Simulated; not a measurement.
Rock-salt YN was calculated with rVV10 (PAW).

Numerical settings: plane-wave cutoff 500 eV, 14×14×14 k mesh, Fermi–Dirac smearing 0.05 eV, scalar-relativistic PAW data made under PBE.

Cell (relaxed at this level):

```cif
data_NY
_chemical_formula_sum 'Y1 N1'
_space_group_name_H-M_alt 'P 1'
_space_group_IT_number 1
_cell_length_a 3.48551
_cell_length_b 3.48551
_cell_length_c 3.48551
_cell_angle_alpha 60.000
_cell_angle_beta 60.000
_cell_angle_gamma 60.000
loop_
_space_group_symop_operation_xyz
  'x, y, z'
loop_
_atom_site_label
_atom_site_type_symbol
_atom_site_fract_x
_atom_site_fract_y
_atom_site_fract_z
_atom_site_occupancy
Y1 Y 0.00000 0.00000 0.00000 1
N1 N 0.50000 0.50000 0.50000 1
```

### Question
What does this level give for the band gap?

### Answer

band gap: 0.25 eV (on the SCF k mesh)

Spin–orbit coupling is not included.

The program is a first-principles code.
